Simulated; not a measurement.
The gradient vanishes at this geometry of C3H4 (point group C2v).

```xyz
7

C     -0.3113     0.2839    -0.7768
C      0.6590    -0.3260     0.2064
C     -0.7239     0.2282     0.4526
H     -0.4848     0.5572    -1.8111
H      1.5379     0.2480     0.5274
H      0.8159    -1.4124     0.2098
H     -1.4927     0.4211     1.1917
```
Charge 0, spin multiplicity 1.

### Question
A frequency calculation with PBE-D3(BJ)/def2-TZVP, restricted as run follows. What does it show?

### Answer
Minimum. Harmonic wavenumbers (cm⁻¹): 574, 774, 822, 892, 988, 991 (the lowest ones). The finite-difference Hessian keeps the D3 coordination weights fixed. Another start of this set ends 93.5 kJ/mol lower at this level (C=C=C; D2d).
